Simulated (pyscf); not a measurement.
Thermochemistry of product channels of `[CH3][Al]([CH3])[NH2]` + `[CH2]=[CH2]` on the singlet surface, in kJ/mol, from ωB97M-D3(BJ)/def2-TZVP energies (ideal gas, 1 atm, RRHO with modes under 100 cm⁻¹ raised to 100, one conformer, R ln 2 for chiral ones without a mode under 150 cm⁻¹). Single points on ωB97X-D3(BJ)/def2-SVP structures (PySCF, gas phase). In `[CH3][Al]([CH3])[CH2][CH2][NH2]` the nitrogen also coordinates to the aluminium, which closes a four-membered ring.

```tsv
products	ΔE	ΔH(298 K)	ΔG(900 K)	ΔG(1200 K)
`[CH3][Al]([CH3])[CH2][CH2][NH2]`	[?]	-24.8	+125.6	+174.2
`[CH3][CH2][CH2][Al]([CH3])[NH2]`	-90.7	-76.4	+69.2	[?]
```

Fill in the missing entries.


- `[CH3][Al]([CH3])[CH2][CH2][NH2]`, ΔE: -38.2
- `[CH3][CH2][CH2][Al]([CH3])[NH2]`, ΔG(1200 K): +116.1

The channel to H₃C–CH₂–CH₂–Al(CH₃)–NH₂ turns unfavourable between 298 and 1200 K (ΔG from -28.0 kJ/mol to +116.1 kJ/mol).

These are energies of the channels, which say nothing of barriers.
